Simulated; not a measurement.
This script makes a ladder of basis sets of F2H2Si, SMILES F[SiH2]F with the DFT code, driven from Python.

`run_basis.py`:
```python
"""Basis-set convergence for F2H2Si."""

import dft as az

GEOMETRY = """
F    -1.04980    0.51750    1.00770
Si   -0.01440   -0.00950   -0.03570
F     1.22340   -0.54530    0.77130
H    -0.53170   -1.11080   -0.81830
H     0.42230    1.07450   -0.96630
"""


def main() -> None:
    f2h2si = az.Crystal.molecule()
    for line in GEOMETRY.strip().splitlines():
        symbol, *xyz = line.split()
        f2h2si = f2h2si.atom(symbol, [float(v) for v in xyz])

    job = f2h2si.calculation().functional("HF").accuracy("medium")

    energies = {}
    for basis in ["STO-3G", "6-31G", "6-31G*", "def2-SVP", "def2-SVPD", "def2-TZVP", "def2-TZVPP"]:
        r = job.basis(gaussian=basis).run().report
        size = r["n_frozen"] + r["n_occupied"][0] + r["n_virtual"][0]
        energies[basis] = (r["reference_energy_ev"] / 27.211386246, r["free_energy_ev"] / 27.211386246)
        print(f"{basis:14s} {size:4d} orbitals  reference {energies[basis][0]:14.6f} Ha  total {energies[basis][1]:14.6f} Ha")

    last = energies["def2-TZVPP"][1]
    for basis, (_, total) in energies.items():
        print(f"{basis:14s} lies {27.211386 * (total - last):9.4f} eV above def2-TZVPP")


if __name__ == "__main__":
    main()
```

How far does the total energy move along this ladder of basis sets?

Against STO-3G: 6-31G -6074.6 mHa, 6-31G* -6214.0 mHa, def2-SVP -5969.1 mHa, def2-SVPD -5985.8 mHa, def2-TZVP -6347.3 mHa and def2-TZVPP -6347.9 mHa. The last step alone is -0.60 mHa (these two sets differ little on atoms other than hydrogen).

What the script printed:

`python run_basis.py` gives:
```text
STO-3G           21 orbitals  reference    -482.866038 Ha  total    -482.866038 Ha
6-31G            35 orbitals  reference    -488.940669 Ha  total    -488.940669 Ha
6-31G*           53 orbitals  reference    -489.080083 Ha  total    -489.080083 Ha
def2-SVP         56 orbitals  reference    -488.835120 Ha  total    -488.835120 Ha
def2-SVPD        86 orbitals  reference    -488.851876 Ha  total    -488.851876 Ha
def2-TZVP       111 orbitals  reference    -489.213385 Ha  total    -489.213385 Ha
def2-TZVPP      132 orbitals  reference    -489.213984 Ha  total    -489.213984 Ha
STO-3G         lies  172.7364 eV above def2-TZVPP
6-31G          lies    7.4373 eV above def2-TZVPP
6-31G*         lies    3.6436 eV above def2-TZVPP
def2-SVP       lies   10.3094 eV above def2-TZVPP
def2-SVPD      lies    9.8535 eV above def2-TZVPP
def2-TZVP      lies    0.0163 eV above def2-TZVPP
def2-TZVPP     lies    0.0000 eV above def2-TZVPP
```

These settings explore the input space; basis and method may be short of convergence. The geometry is a force-field or estimated start, not a minimum of this method, and the last set is no limit. Much of the fall in a total is atomic energy, which cancels in bond and reaction energies. Totals across families of basis sets mostly measure their core functions. The whole script took 3 s on 1 thread of Arm Neoverse V1, with other jobs on the host, peak memory 0.25 GiB.
